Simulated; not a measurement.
Input file:

```yaml
crystal:
  periodic: [false, false, false]
  atoms:
    - {symbol: F, position_ang: [0.000000, 0.000000, 0.000000]}
    - {symbol: Mg, position_ang: [0.000000, 0.000000, 1.804000]}
basis:
  gaussian: {orbitals: pcseg-2}
total_charge: -1
magnetization: {spin_polarized: true, initial_magnetization: 0}
hamiltonian: {xc: {name: r2SCAN}}
correlation: {method: ccsd_t, electrons: all}
scf: {lower_state_search: full}
```

```sh
$ dft run in.yaml --threads 1 --pin off --events-out ev --progress --plain --max-ram 2393MiB
```

Log:

```
346 factors; integrals over basis functions are off by at most 1.7e-3 eV
mean field evaluation 1: about -8105.0387 eV, gradient 1.2e2 eV
mean field evaluation 2: about -8104.9980 eV, gradient 1.2e2 eV
mean field evaluation 4: about -8156.3589 eV, gradient 3.7e1 eV
mean field evaluation 8: about -8162.7869 eV, gradient 5.1e-1 eV
mean field evaluation 16: about -8162.7879 eV, gradient 2.2e-5 eV
mean field evaluation 32: about -8127.9350 eV, gradient 8.7e1 eV
mean field evaluation 64: about -8148.4239 eV, gradient 2.5e1 eV
mean field evaluation 96: about -8160.2923 eV, gradient 3.3e0 eV
mean field -8162.78786155 eV, -299.9769209757 hartree, gradient 2.8e-6 eV, S^2 0.000000; 2 other end points of the search recorded, 0 dependent functions left out
reference -8139.85145489 eV, -299.1340235777 hartree; 11, 11 occupied and 38, 38 virtual orbitals, 346 factors
second order -8.81918853 eV of doubles, -0.24289954 eV of singles
cycle   1  -8.60334260 eV  change    4.5e-1 eV  update   1.0e-1
cycle   2  -8.86265623 eV  change   -2.6e-1 eV  update   5.2e-2
cycle   3  -8.96486657 eV  change   -1.0e-1 eV  update   1.8e-2
cycle   4  -8.95530095 eV  change    9.6e-3 eV  update   4.9e-3
cycle   5  -8.95314358 eV  change    2.2e-3 eV  update   1.3e-3
cycle   6  -8.95396275 eV  change   -8.2e-4 eV  update   4.5e-4
cycle   7  -8.95404991 eV  change   -8.7e-5 eV  update   1.3e-4
cycle   8  -8.95402837 eV  change    2.2e-5 eV  update   4.2e-5
cycle   9  -8.95404173 eV  change   -1.3e-5 eV  update   1.6e-5
perturbative correction -0.27004660 eV, -0.0099240295 hartree
Total energy: -8149.07554322 eV, -299.4730025716 hartree
```

Ran on 1 thread of Arm Neoverse V2, shared host: 7.5 s wall, 0.15 GiB peak host memory.
